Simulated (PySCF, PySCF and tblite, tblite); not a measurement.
# C3H4O2: conformers and averaged spectra

Aim: find the conformers of C3H4O2 (`C=CC(=O)O`), weigh them, and average their properties.

Programs: PySCF 2.14.0 with density-fitted response routines of our own, and tblite 0.8.0. All values are computed, except where a source is named. Atoms count from 0 throughout.

## (1) The molecule as given

9 atoms, charge 0, multiplicity 1; geometry from: MMFF94s geometry.

Bonds of the start (Å): C0–C1 1.32, C0–H5 1.09, C0–H6 1.09, C1–C2 1.48, C1–H7 1.08, C2–O3 1.22, C2–O4 1.33, O4–H8 0.99.

## (2) GFN2-xTB relaxation, conformer 1

Job settings and geometry (Å):

```
{"job": {"xc": "GFN2-xTB", "basis": "xTB", "kind": "relax"}, "charge": 0, "multiplicity": 1}
C     -1.469100     0.513600     0.007200
C     -0.495700    -0.379500    -0.086900
C      0.888900     0.032800    -0.394900
O      1.277400     1.171800    -0.622200
O      1.691600    -1.032700    -0.421700
H     -1.302400     1.575100    -0.158500
H     -2.489900     0.212100     0.241300
H     -0.660100    -1.435400     0.089800
H      2.572800    -0.651700    -0.646800
```

Command:

```
> OMP_NUM_THREADS=1 python ens_run.py task.json out
```

This one command runs the whole study; its stages follow in the order run.

Standard output:

```text
step      E/eV     max force
  0    -450.66017    1.579
  1    -450.69096    1.531
  2    -450.70876    0.595
  3    -450.71529    0.262
  4    -450.71994    0.187
  5    -450.72336    0.196
  6    -450.72540    0.144
  7    -450.72624    0.120
  8    -450.72672    0.071
  9    -450.72717    0.061
 10    -450.72737    0.040
 11    -450.72743    0.022
 12    -450.72743    0.022
 13    -450.72745    0.020
 14    -450.72752    0.028
 15    -450.72754    0.020
 16    -450.72755    0.017
 17    -450.72757    0.017
 18    -450.72757    0.007
 19    -450.72757    0.008
 20    -450.72758    0.008
 21    -450.72758    0.005
 22    -450.72758    0.004
 23    -450.72758    0.005
 24    -450.72758    0.003
```

Relaxing gained 0.067 eV and moved the atoms by 0.03 Å on average (rms).

GFN2-xTB relaxation, conformer 2:

Job settings and geometry (Å):

```
{"job": {"xc": "GFN2-xTB", "basis": "xTB", "kind": "relax"}, "charge": 0, "multiplicity": 1}
C     -1.210100    -0.529100    -0.631600
C     -0.660600     0.334400     0.222000
C      0.798700     0.421200     0.487700
O      1.299700     1.211100     1.260300
O      1.522200    -0.438300    -0.228500
H     -0.633100    -1.225800    -1.218200
H     -2.294000    -0.540200    -0.772500
H     -1.256800     1.024900     0.811000
H      2.447700    -0.252100     0.044700
```

Standard output:

```text
step      E/eV     max force
  0    -450.65903    0.942
  1    -450.68012    0.505
  2    -450.68618    0.348
  3    -450.69045    0.205
  4    -450.69259    0.177
  5    -450.69698    0.138
  6    -450.69761    0.110
  7    -450.69795    0.060
  8    -450.69830    0.047
  9    -450.69849    0.046
 10    -450.69872    0.047
 11    -450.69895    0.046
 12    -450.69922    0.066
 13    -450.69945    0.057
 14    -450.69964    0.046
 15    -450.69981    0.040
 16    -450.69981    0.040
 17    -450.69989    0.035
 18    -450.70002    0.029
 19    -450.70005    0.030
 20    -450.70009    0.025
 21    -450.70013    0.016
 22    -450.70014    0.014
 23    -450.70015    0.011
 24    -450.70016    0.012
 25    -450.70018    0.016
 26    -450.70020    0.016
 27    -450.70021    0.012
 28    -450.70022    0.010
 29    -450.70022    0.008
 30    -450.70023    0.007
 31    -450.70023    0.006
 32    -450.70024    0.005
 33    -450.70024    0.004
```

The energy fell by 0.041 eV, and the atoms moved 0.04 Å (root mean square).

## (3) DFT optimisation, conformer 1: PBE0-D3(BJ)/def2-SVP

Job settings and geometry (Å):

```
{"job": {"kind": "geom", "xc": "PBE0", "basis": "def2-SVP", "d3": "d3bj", "grid": 1, "maxiter": 40}, "charge": 0, "multiplicity": 1}
C     -1.487745     0.512505     0.008124
C     -0.504486    -0.371819    -0.076103
C      0.874021     0.045374    -0.399245
O      1.239775     1.172786    -0.613331
O      1.712839    -1.002578    -0.431495
H     -1.290440     1.558939    -0.160092
H     -2.499116     0.228490     0.242320
H     -0.642888    -1.430377     0.082155
H      2.611601    -0.707326    -0.645032
```

Standard output:

```text
step   0  E = -266.67505991  max force = 0.011146
step   1  E = -266.67566004  max force = 0.002775
step   2  E = -266.67585891  max force = 0.004744
step   3  E = -266.67600248  max force = 0.002219
step   4  E = -266.67608814  max force = 0.003209
step   5  E = -266.67614087  max force = 0.000765
step   6  E = -266.67615425  max force = 0.002025
step   7  E = -266.67617454  max force = 0.000469
step   8  E = -266.67617796  max force = 0.000156
optimisation converged
```

It took 19 s on 1 thread of Arm Neoverse V2, shared host.

Relaxing gained 0.030 eV and moved the atoms by 0.03 Å on average (rms).

## (4) DFT optimisation, conformer 2: PBE0-D3(BJ)/def2-SVP

Job settings and geometry (Å):

```
{"job": {"kind": "geom", "xc": "PBE0", "basis": "def2-SVP", "d3": "d3bj", "grid": 1, "maxiter": 40}, "charge": 0, "multiplicity": 1}
C     -1.207703    -0.516717    -0.623585
C     -0.671915     0.339024     0.234841
C      0.778186     0.437456     0.491464
O      1.277449     1.214963     1.265868
O      1.514959    -0.428476    -0.222365
H     -0.593639    -1.198254    -1.187985
H     -2.271046    -0.562602    -0.787837
H     -1.266036     1.032502     0.811954
H      2.453307    -0.311902    -0.007534
```

Standard output:

```text
step   0  E = -266.67448352  max force = 0.011786
step   1  E = -266.67451134  max force = 0.003411
step   2  E = -266.67517429  max force = 0.002917
step   3  E = -266.67521703  max force = 0.003260
step   4  E = -266.67535464  max force = 0.001746
step   5  E = -266.67537940  max force = 0.000940
step   6  E = -266.67539972  max force = 0.001215
step   7  E = -266.67541807  max force = 0.000943
step   8  E = -266.67542591  max force = 0.000128
optimisation converged
```

Run time: 19 s. Hardware: 1 thread of Arm Neoverse V2, shared host.

The energy fell by 0.026 eV, and the atoms moved 0.02 Å (root mean square).

## (5) Shieldings, conformer 1: PBE0/pcSseg-1 in chloroform

Job settings and geometry (Å):

```
{"job": {"xc": "PBE0", "basis": "pcSseg-1", "solvent": "chloroform", "kind": "nmr", "pop": true}, "charge": 0, "multiplicity": 1}
C     -1.522804     0.438598    -0.230926
C     -0.499024    -0.408419    -0.113287
C      0.892246     0.074763    -0.280384
O      1.215761     1.211394    -0.515860
O      1.781407    -0.918340    -0.137524
H     -1.332120     1.493139    -0.451542
H     -2.557390     0.108646    -0.112809
H     -0.636099    -1.470273     0.105693
H      2.656999    -0.519445    -0.255747
```

Standard output:

```text
coarse grid: 7912 points
cycle   1  E = -266.6608112555  dE =  7.909e-01  |g| = 8.808e-01  |ddm| = 2.665e+00
cycle   2  E = -266.4134379255  dE =  2.474e-01  |g| = 1.466e+00  |ddm| = 1.592e+00
cycle   3  E = -266.7917557149  dE = -3.783e-01  |g| = 2.282e-01  |ddm| = 1.140e+00
cycle   4  E = -266.8009413319  dE = -9.186e-03  |g| = 6.299e-02  |ddm| = 1.668e-01
cycle   5  E = -266.8015508899  dE = -6.096e-04  |g| = 1.723e-02  |ddm| = 4.125e-02
cycle   6  E = -266.8016194262  dE = -6.854e-05  |g| = 3.013e-03  |ddm| = 1.349e-02
cycle   7  E = -266.8016211008  dE = -1.675e-06  |g| = 1.080e-03  |ddm| = 2.343e-03
final grid: 77528 points
cycle   8  E = -266.8512537027  dE = -1.031e-05  |g| = 1.040e-02  |ddm| = 1.781e-02
cycle   9  E = -266.8512227934  dE =  3.091e-05  |g| = 1.675e-02  |ddm| = 1.723e-02
cycle  10  E = -266.8512732863  dE = -5.049e-05  |g| = 1.848e-03  |ddm| = 1.111e-02
cycle  11  E = -266.8512739218  dE = -6.355e-07  |g| = 2.754e-04  |ddm| = 1.192e-03
cycle  12  E = -266.8512739332  dE = -1.141e-08  |g| = 9.218e-05  |ddm| = 1.933e-04
cycle  13  E = -266.8512739352  dE = -1.929e-09  |g| = 1.540e-05  |ddm| = 7.034e-05
cycle  14  E = -266.8512739352  dE = -4.110e-11  |g| = 7.384e-06  |ddm| = 1.670e-05
converged SCF energy = -266.8512739352

GIAO shielding tensors (ppm)
atom      isotropic    diamagn.    paramagn.     s11        s22        s33       span
  0 C       37.855     254.375    -216.520    -91.580     33.660    171.484    263.064
  1 C       50.722     255.867    -205.144    -64.459     70.017    146.609    211.068
  2 C       14.184     248.639    -234.455    -79.803     45.838     76.517    156.320
  3 O      -46.624     403.971    -450.595   -253.922   -183.269    297.319    551.241
  4 O      120.744     392.316    -271.572    -30.050    149.873    242.409    272.458
  5 H       24.126      30.018      -5.891     20.604     23.783     27.991      7.387
  6 H       24.702      28.396      -3.695     21.864     24.527     27.713      5.849
  7 H       24.854      30.574      -5.720     23.067     23.289     28.206      5.139
  8 H       24.942      29.788      -4.846     20.830     21.687     32.310     11.480
```

Wall time 7.4 s (1 thread of Arm Neoverse V2, shared host).

In short: HOMO -8.35 eV, LUMO -1.44 eV; dipole 1.80 D.

Orbitals, density, ELF and potential are computed afterwards from the orbital file.

Frontier orbitals at PBE0/pcSseg-1, with the share of their density that lies nearest to each atom:

```csv
orbital,energy (eV),lies on
HOMO,-8.35,O3 43 %; C1 22 %; C0 17 %
LUMO,-1.44,"C0 28 %; C1, C2 about 18 % each; O3 12 %"
```

ELF in a plane through or near 9 of the atoms.

Values, 10 rows by 14 columns:
```
0.00 0.00 0.00 0.00 0.00 0.00 0.00 0.00 0.00 0.00 0.00 0.00 0.00 0.00
0.00 0.00 0.00 0.00 0.00 0.01 0.02 0.00 0.00 0.00 0.00 0.00 0.00 0.00
0.00 0.00 0.00 0.00 0.34 0.63 0.69 0.26 0.02 0.53 0.05 0.00 0.00 0.00
0.00 0.00 0.00 0.01 0.72 0.85 0.61 0.31 0.65 1.00 0.74 0.01 0.00 0.00
0.00 0.00 0.17 0.73 0.08 0.57 0.57 0.11 0.54 0.84 0.42 0.17 0.00 0.00
0.00 0.00 0.49 0.95 0.67 0.86 0.58 0.36 0.90 0.46 1.00 0.99 0.02 0.00
0.00 0.00 0.01 0.23 0.90 0.73 0.06 0.91 0.66 0.20 0.97 0.93 0.00 0.00
0.00 0.00 0.00 0.06 0.45 0.17 0.13 1.00 0.96 0.01 0.01 0.00 0.00 0.00
0.00 0.00 0.00 0.00 0.00 0.00 0.01 0.44 0.16 0.00 0.00 0.00 0.00 0.00
0.00 0.00 0.00 0.00 0.00 0.00 0.00 0.00 0.00 0.00 0.00 0.00 0.00 0.00
```
The map spans 10.6 Å across and 8.4 Å up, centred on the molecule. Atoms in the plane (x, y in Å): C0 (1.6, 0.1), C1 (0.4, -0.5), C2 (-0.9, 0.2), O3 (-1.0, 1.4), O4 (-1.9, -0.6), H5 (1.6, 1.2), H6 (2.5, -0.4), H7 (0.4, -1.6), H8 (-2.7, 0.0).

On the surface of density 0.002 e/bohr³ the electrostatic potential runs from -1.78 V near O3 to 2.52 V near H8.

## (6) Single-point energy, conformer 1: PBE0/def2-TZVP in chloroform

The job, as its differences from that of step 5:

```diff
@@ -1,2 +1,2 @@
-{"job": {"xc": "PBE0", "basis": "pcSseg-1", "solvent": "chloroform", "kind": "nmr", "pop": true}, "charge": 0, "multiplicity": 1}
+{"job": {"xc": "PBE0", "basis": "def2-TZVP", "solvent": "chloroform", "kind": "sp"}, "charge": 0, "multiplicity": 1}
 C     -1.522804     0.438598    -0.230926
```

Standard output:

```text
coarse grid: 7912 points
cycle   1  E = -266.8453149508  dE =  7.893e-01  |g| = 8.998e-01  |ddm| = 2.349e+00
cycle   2  E = -266.5791787601  dE =  2.661e-01  |g| = 1.518e+00  |ddm| = 1.963e+00
cycle   3  E = -266.9802886655  dE = -4.011e-01  |g| = 2.337e-01  |ddm| = 1.486e+00
cycle   4  E = -266.9898099970  dE = -9.521e-03  |g| = 6.962e-02  |ddm| = 1.796e-01
cycle   5  E = -266.9905360084  dE = -7.260e-04  |g| = 1.980e-02  |ddm| = 5.074e-02
cycle   6  E = -266.9906254970  dE = -8.949e-05  |g| = 3.132e-03  |ddm| = 1.397e-02
cycle   7  E = -266.9906272789  dE = -1.782e-06  |g| = 1.060e-03  |ddm| = 2.631e-03
final grid: 77528 points
cycle   8  E = -266.9833745375  dE = -3.336e-05  |g| = 9.737e-03  |ddm| = 5.441e-02
cycle   9  E = -266.9833460629  dE =  2.847e-05  |g| = 1.588e-02  |ddm| = 1.530e-02
cycle  10  E = -266.9833912126  dE = -4.515e-05  |g| = 1.839e-03  |ddm| = 1.057e-02
cycle  11  E = -266.9833918139  dE = -6.013e-07  |g| = 4.314e-04  |ddm| = 1.365e-03
cycle  12  E = -266.9833918418  dE = -2.788e-08  |g| = 1.327e-04  |ddm| = 2.762e-04
cycle  13  E = -266.9833918456  dE = -3.835e-09  |g| = 1.935e-05  |ddm| = 8.695e-05
cycle  14  E = -266.9833918457  dE = -6.486e-11  |g| = 8.369e-06  |ddm| = 2.012e-05
converged SCF energy = -266.9833918457
```

Run time: 5.4 s. Hardware: 1 thread of Arm Neoverse V2, shared host.

This run: HOMO -8.32 eV, LUMO -1.48 eV; dipole 1.88 D.

## (7) Shieldings, conformer 2: PBE0/pcSseg-1 in chloroform

Job settings and geometry (Å):

```
{"job": {"xc": "PBE0", "basis": "pcSseg-1", "solvent": "chloroform", "kind": "nmr", "pop": false}, "charge": 0, "multiplicity": 1}
C     -1.163790    -0.724203    -0.517225
C     -0.681395     0.178962     0.338887
C      0.746349     0.554318     0.429354
O      1.174716     1.377474     1.198233
O      1.532824    -0.110533    -0.431180
H     -0.503550    -1.246558    -1.214017
H     -2.229431    -0.965414    -0.543586
H     -1.322172     0.713861     1.043973
H      2.432124     0.218086    -0.283458
```

Standard output:

```text
coarse grid: 7912 points
cycle   1  E = -266.6608464235  dE =  7.916e-01  |g| = 8.795e-01  |ddm| = 2.672e+00
cycle   2  E = -266.4191661787  dE =  2.417e-01  |g| = 1.455e+00  |ddm| = 1.523e+00
cycle   3  E = -266.7915145215  dE = -3.723e-01  |g| = 2.245e-01  |ddm| = 1.078e+00
cycle   4  E = -266.8004627697  dE = -8.948e-03  |g| = 6.227e-02  |ddm| = 1.734e-01
cycle   5  E = -266.8010508959  dE = -5.881e-04  |g| = 1.745e-02  |ddm| = 4.120e-02
cycle   6  E = -266.8011192592  dE = -6.836e-05  |g| = 3.876e-03  |ddm| = 1.387e-02
cycle   7  E = -266.8011219755  dE = -2.716e-06  |g| = 1.653e-03  |ddm| = 3.249e-03
final grid: 77528 points
cycle   8  E = -266.8506559405  dE = -8.340e-06  |g| = 1.070e-02  |ddm| = 1.697e-02
cycle   9  E = -266.8506190748  dE =  3.687e-05  |g| = 1.782e-02  |ddm| = 1.751e-02
cycle  10  E = -266.8506765638  dE = -5.749e-05  |g| = 1.876e-03  |ddm| = 1.140e-02
cycle  11  E = -266.8506772033  dE = -6.394e-07  |g| = 2.460e-04  |ddm| = 1.186e-03
cycle  12  E = -266.8506772118  dE = -8.526e-09  |g| = 9.917e-05  |ddm| = 1.925e-04
cycle  13  E = -266.8506772141  dE = -2.265e-09  |g| = 2.628e-05  |ddm| = 8.291e-05
cycle  14  E = -266.8506772142  dE = -1.602e-10  |g| = 7.827e-06  |ddm| = 2.455e-05
converged SCF energy = -266.8506772142

GIAO shielding tensors (ppm)
atom      isotropic    diamagn.    paramagn.     s11        s22        s33       span
  0 C       39.761     254.828    -215.067    -88.977     39.499    168.761    257.738
  1 C       48.777     254.609    -205.832    -60.429     68.468    138.292    198.721
  2 C       15.109     248.334    -233.226    -80.963     45.653     80.635    161.598
  3 O      -85.181     402.205    -487.386   -303.249   -214.342    262.047    565.296
  4 O      136.319     393.453    -257.133    -23.547    174.776    257.728    281.275
  5 H       24.297      29.948      -5.651     20.939     23.644     28.309      7.370
  6 H       24.626      28.115      -3.489     21.855     24.410     27.612      5.756
  7 H       25.140      30.026      -4.886     23.312     23.860     28.248      4.936
  8 H       25.086      30.107      -5.021     20.571     21.872     32.814     12.243
```

Run time: 4.8 s. Hardware: 1 thread of Arm Neoverse V2, shared host.

Key values: HOMO -8.32 eV, LUMO -1.46 eV; dipole 2.59 D.

## (8) Single-point energy, conformer 2: PBE0/def2-TZVP in chloroform

The job, as its differences from that of step 7:

```diff
@@ -1,2 +1,2 @@
-{"job": {"xc": "PBE0", "basis": "pcSseg-1", "solvent": "chloroform", "kind": "nmr", "pop": false}, "charge": 0, "multiplicity": 1}
+{"job": {"xc": "PBE0", "basis": "def2-TZVP", "solvent": "chloroform", "kind": "sp"}, "charge": 0, "multiplicity": 1}
 C     -1.163790    -0.724203    -0.517225
```

Standard output:

```text
coarse grid: 7912 points
cycle   1  E = -266.8454366680  dE =  7.895e-01  |g| = 8.985e-01  |ddm| = 2.337e+00
cycle   2  E = -266.5852917649  dE =  2.601e-01  |g| = 1.506e+00  |ddm| = 1.825e+00
cycle   3  E = -266.9799882810  dE = -3.947e-01  |g| = 2.300e-01  |ddm| = 1.344e+00
cycle   4  E = -266.9893040675  dE = -9.316e-03  |g| = 6.917e-02  |ddm| = 1.869e-01
cycle   5  E = -266.9900186488  dE = -7.146e-04  |g| = 1.976e-02  |ddm| = 5.144e-02
cycle   6  E = -266.9901058701  dE = -8.722e-05  |g| = 3.798e-03  |ddm| = 1.392e-02
cycle   7  E = -266.9901083078  dE = -2.438e-06  |g| = 1.701e-03  |ddm| = 3.208e-03
final grid: 77528 points
cycle   8  E = -266.9829324764  dE = -3.041e-05  |g| = 9.951e-03  |ddm| = 4.100e-02
cycle   9  E = -266.9828994309  dE =  3.305e-05  |g| = 1.672e-02  |ddm| = 1.452e-02
cycle  10  E = -266.9829499723  dE = -5.054e-05  |g| = 1.830e-03  |ddm| = 1.015e-02
cycle  11  E = -266.9829505611  dE = -5.888e-07  |g| = 4.116e-04  |ddm| = 1.355e-03
cycle  12  E = -266.9829505854  dE = -2.427e-08  |g| = 1.335e-04  |ddm| = 2.767e-04
cycle  13  E = -266.9829505894  dE = -4.016e-09  |g| = 2.944e-05  |ddm| = 9.397e-05
cycle  14  E = -266.9829505896  dE = -1.826e-10  |g| = 1.202e-05  |ddm| = 3.012e-05
converged SCF energy = -266.9829505896
```

Run time: 5.4 s. Hardware: 1 thread of Arm Neoverse V2, shared host.

In short: HOMO -8.31 eV, LUMO -1.49 eV; dipole 2.65 D.

## (9) Couplings, conformer 1: B3LYP/pcJ-1

Job settings and geometry (Å):

```
{"job": {"xc": "B3LYP", "basis": "pcJ-1", "kind": "j"}, "charge": 0, "multiplicity": 1}
C     -1.522804     0.438598    -0.230926
C     -0.499024    -0.408419    -0.113287
C      0.892246     0.074763    -0.280384
O      1.215761     1.211394    -0.515860
O      1.781407    -0.918340    -0.137524
H     -1.332120     1.493139    -0.451542
H     -2.557390     0.108646    -0.112809
H     -0.636099    -1.470273     0.105693
H      2.656999    -0.519445    -0.255747
```

Standard output:

```text
coarse grid: 7912 points
cycle   1  E = -266.9518388797  dE =  7.746e-01  |g| = 9.822e-01  |ddm| = 2.533e+00
cycle   2  E = -266.5164322031  dE =  4.354e-01  |g| = 1.824e+00  |ddm| = 1.994e+00
cycle   3  E = -267.0982042009  dE = -5.818e-01  |g| = 3.658e-01  |ddm| = 1.534e+00
cycle   4  E = -267.1218698983  dE = -2.367e-02  |g| = 9.381e-02  |ddm| = 2.617e-01
cycle   5  E = -267.1231154376  dE = -1.246e-03  |g| = 2.951e-02  |ddm| = 5.979e-02
cycle   6  E = -267.1233172995  dE = -2.019e-04  |g| = 5.135e-03  |ddm| = 2.293e-02
cycle   7  E = -267.1233222048  dE = -4.905e-06  |g| = 1.881e-03  |ddm| = 4.288e-03
final grid: 77528 points
cycle   8  E = -267.1817488306  dE = -1.255e-04  |g| = 6.576e-03  |ddm| = 1.337e-02
cycle   9  E = -267.1817321624  dE =  1.667e-05  |g| = 1.088e-02  |ddm| = 1.122e-02
cycle  10  E = -267.1817563305  dE = -2.417e-05  |g| = 1.907e-03  |ddm| = 8.234e-03
cycle  11  E = -267.1817568591  dE = -5.286e-07  |g| = 8.209e-04  |ddm| = 1.569e-03
cycle  12  E = -267.1817569824  dE = -1.234e-07  |g| = 2.926e-04  |ddm| = 6.289e-04
cycle  13  E = -267.1817570020  dE = -1.954e-08  |g| = 3.381e-05  |ddm| = 2.051e-04
cycle  14  E = -267.1817570021  dE = -1.720e-10  |g| = 1.679e-05  |ddm| = 2.936e-05
converged SCF energy = -267.1817570021

Indirect spin-spin couplings (Hz)
  i      j    bonds     total        FC       PSO       DSO        SD
  0 C    1 C    1     80.627    86.491   -10.198     0.150     4.185
  0 C    2 C    2      1.220     1.031     0.303     0.009    -0.123
  0 C    3 O    3     -3.282    -1.423    -0.132     0.012    -1.738
  0 C    4 O    3     -4.381    -3.169    -0.764     0.055    -0.503
  0 C    5 H    1    172.806   171.873    -0.102     0.568     0.467
  0 C    6 H    1    170.950   169.960     0.046     0.499     0.445
  0 C    7 H    2      0.233     1.951    -1.180    -0.555     0.017
  0 C    8 H    4      1.965     2.022     0.536    -0.531    -0.062
  1 C    2 C    1     76.948    78.065    -2.205     0.322     0.766
  1 C    3 O    2     -2.041    -2.615     0.038     0.041     0.495
  1 C    4 O    2    -24.422   -24.809     0.230    -0.002     0.159
  1 C    5 H    2     -4.169    -2.138    -1.519    -0.434    -0.078
  1 C    6 H    2      0.831     2.633    -1.279    -0.493    -0.031
  1 C    7 H    1    172.890   171.539     0.156     0.851     0.344
  1 C    8 H    3      9.214     9.238     0.654    -0.765     0.086
  2 C    3 O    1     27.326    16.482    13.462    -0.105    -2.512
  2 C    4 O    1     30.628    23.796     6.835    -0.139     0.137
  2 C    5 H    3      8.281     8.530    -0.336     0.132    -0.046
  2 C    6 H    3     14.674    14.764     0.326    -0.380    -0.038
  2 C    7 H    2      3.897     4.182    -0.223    -0.043    -0.020
  2 C    8 H    2     -6.260    -4.552    -1.155    -0.413    -0.140
  3 O    4 O    2     -7.559    -0.813    -7.738    -0.040     1.032
  3 O    5 H    4      0.315     0.305     0.130    -0.140     0.020
  3 O    6 H    4      0.168     0.274    -0.345     0.219     0.020
  3 O    7 H    3     -1.577    -1.819    -0.177     0.356     0.063
  3 O    8 H    3      2.347    -0.769     2.542     0.011     0.563
  4 O    5 H    4      0.170     0.151    -0.205     0.205     0.019
  4 O    6 H    4     -1.645    -1.488    -0.328     0.190    -0.019
  4 O    7 H    3      0.044    -0.086     0.137    -0.071     0.064
  4 O    8 H    1    -75.087   -64.709   -10.031    -0.339    -0.008
  5 H    6 H    2      2.806     2.429     3.675    -3.521     0.223
  5 H    7 H    3     18.924    19.161     2.653    -3.188     0.298
  6 H    7 H    3     11.231    11.675     0.342    -0.746    -0.039
  6 H    8 H    5      0.746     0.836     1.690    -1.815     0.035
  7 H    8 H    4      0.155     0.325     2.709    -2.869    -0.010
```

Run time: 22 s. Hardware: 1 thread of Arm Neoverse V2, shared host.

In short: HOMO -7.96 eV, LUMO -1.70 eV; dipole 1.48 D.

(Part 1 of 2 ends here.)
